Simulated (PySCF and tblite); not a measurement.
Results of a calculation; reference values are marked as such.
System: C3H4N2, numbered as in [cH:1]1[cH:2][n:3][nH:4][cH:5]1.

For the shift of H on N4 from N4 to N3: electronic barrier 50.53 kcal/mol, zero-point change -4.12 kcal/mol, thermal and entropy terms at 350 K a further 0.00 kcal/mol (symmetry numbers apart). The minimum is Cs, the saddle Cs. Geometries: PBE0-D3(BJ)/def2-SVP; energies: PBE0/pcSseg-2 + D3(BJ); zero-point and thermal terms from GFN2-xTB harmonic modes (soft modes blended into free rotors). Rates follow Eyring's equation with the number of equivalent paths and no tunnelling. Programs: tblite and PySCF.

How many equivalent paths lead out of the minimum?

2: the symmetry number of the minimum is 1, that of the saddle displaced along its mode 1, and the displaced saddle is chiral while the minimum is not, which doubles the count.

Work out the rate at 350 K.

ΔG‡ = 46.41 kcal/mol; k_B T/h = 7.3×10¹² s⁻¹; exp(−ΔG‡/RT) = 1×10⁻²⁹; times 2 gives k = 1.5×10⁻¹⁶ s⁻¹.

Tunnelling of the moving H, left out here, will speed the real process. In real samples such hydrogens mostly exchange between molecules or through solvent, far faster than by this path.

Timing: the calculation behind this (9 atoms in its input) took 57 s of wall time on one thread of Arm Neoverse V2, with a peak memory of 0.98 GiB. The host was shared, so the time is rough.
